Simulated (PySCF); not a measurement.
Someone meant to run HF/6-31G* (PySCF) on C₂H₃O₂ (SMILES [CH2-]OC=O), charge -1, singlet, at the geometry of the source list.

The PySCF input:
```python
from pyscf import gto, scf

mol = gto.M(
    atom='''
C 
O  1 1.214471
O  1 1.345148 2 125.743917
H  1 1.097497 2 125.137538 3 180.000000
C  3 1.442511 1 113.971405 4 180.000000
H  5 1.090471 3 110.286828 1 -60.406052
H  5 1.090471 6 109.295035 3 -121.403554
''',
    basis='6-31g*',
    charge=-1,
    spin=2,
    verbose=3,
)

mf = scf.UHF(mol)
mf.kernel()
```

The log (banner, timings and long lists left out):

```
converged SCF energy = -227.017455838401  <S^2> = 2.0215381  2S+1 = 3.0143245
```

**Question.** Why isn't this the intended calculation, and what should change?

**Answer.** The spin was typed as 2, another state of the same parity. The run ends without an error, but with the wrong result: -227.01746 Eh against -227.08263 Eh for the correct input (40.90 kcal/mol). Signs: electrons (alpha, beta) 17, 15 in place of 16, 16; <S^2> 2.02 in place of 0.00. Mend: spin=0.
```diff
     charge=-1,
-    spin=2,
+    spin=0,
 )
-mf = scf.UHF(mol)
+mf = scf.RHF(mol)
 mf.kernel()
```
